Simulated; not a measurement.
Input file:

```yaml
crystal:
  periodic: [false, false, false]
  atoms:
    - {symbol: Cu, position_ang: [0.300000, 0.287677, -1.361726]}
    - {symbol: O, position_ang: [0.000000, 0.287677, -1.661726]}
    - {symbol: F, position_ang: [0.000000, 0.246215, 1.606023]}
basis:
  gaussian: {orbitals: def2-SVP}
magnetization: {spin_polarized: false}
correlation: {method: ccsd_t, electrons: valence}
accuracy: high
```

```sh
$ dft run in.yaml --threads 1 --pin off --events-out ev --progress --plain --max-ram 2393MiB
```

Q: How does this run end?

A: Converged. The input was made wrong on purpose (atoms on top of each other), so the run isn't a sound calculation of what was asked.
```
1104 factors; integrals over basis functions are off by at most 4.6e-9 eV
mean field evaluation 1: about -48468.9808 eV, gradient 6.6e1 eV
mean field evaluation 2: about -48469.9516 eV, gradient 6.7e1 eV
mean field evaluation 4: about -48474.0827 eV, gradient 3.5e1 eV
mean field evaluation 8: about -48477.3585 eV, gradient 2.7e0 eV
mean field evaluation 16: about -48477.4666 eV, gradient 7.1e-2 eV
mean field evaluation 32: about -48476.2670 eV, gradient 1.4e0 eV
mean field evaluation 64: about -48476.0130 eV, gradient 2.2e-8 eV
mean field evaluation 96: about -48469.3109 eV, gradient 6.7e1 eV
mean field evaluation 128: about -48475.6040 eV, gradient 5.4e-1 eV
mean field evaluation 160: about -48466.5487 eV, gradient 1.4e1 eV
mean field -48477.46662364 eV, -1781.5140392116 hartree, gradient 2.0e-8 eV, S^2 0.000000; 8 other end points of the search recorded, 0 dependent functions left out; unrestricted orbitals would lower it
...
determinant -48477.46662364 eV, -1781.5140392116 hartree, with singles and doubles -48495.12783774 eV, -1782.1630768586 hartree
determinant -48476.01298354 eV, -1781.4606189233 hartree, with singles and doubles -48493.81608987 eV, -1782.1148710137 hartree
determinant -48475.60584770 eV, -1781.4456569571 hartree, with singles and doubles -48490.71028180 eV, -1782.0007346722 hartree
...
unrestricted determinant -48481.43199482 eV, -1781.6597639148 hartree, S^2 1.0138
7 core orbitals not correlated: weight in the atoms' cores, before any rotation towards them, 0.994 or more for the frozen orbitals, at most 0.002 for the correlated occupied ones
reference -48477.46662364 eV, -1781.5140392116 hartree; 16, 16 occupied and 36, 36 virtual orbitals, 1104 factors
second order -17.70133975 eV of doubles, -0.00000000 eV of singles
...
cycle  41  -18.12614275 eV  change    7.9e-8 eV  update   3.4e-8
cycle  42  -18.12614270 eV  change    5.0e-8 eV  update   1.8e-8
cycle  43  -18.12614271 eV  change   -2.4e-9 eV  update   9.8e-9
cycle  44  -18.12614270 eV  change    1.0e-8 eV  update   8.2e-9
cycle  45  -18.12614269 eV  change    3.3e-9 eV  update   6.0e-9
cycle  46  -18.12614270 eV  change   -1.1e-8 eV  update   3.9e-9
cycle  47  -18.12614270 eV  change   5.2e-10 eV  update   2.0e-9
cycle  48  -18.12614270 eV  change    3.2e-9 eV  update   1.1e-9
cycle  49  -18.12614270 eV  change   9.5e-10 eV  update  7.3e-10
cycle  50  -18.12614270 eV  change    1.4e-9 eV  update  3.7e-10
perturbative correction -1.86373935 eV, -0.0684911578 hartree
WARN: the results are in doubt because among natural orbitals full CI differs from the method by +0.287 eV
Total energy: -48497.45650568 eV, -1782.2486538272 hartree
In doubt: among natural orbitals full CI differs from the method by +0.287 eV
```

Time and hardware: the CCSD(T)/def2-SVP run behind this (3 atoms in its input) took 32 s of wall time on one thread of Arm Neoverse V2. The host was shared, and the program was a development build.
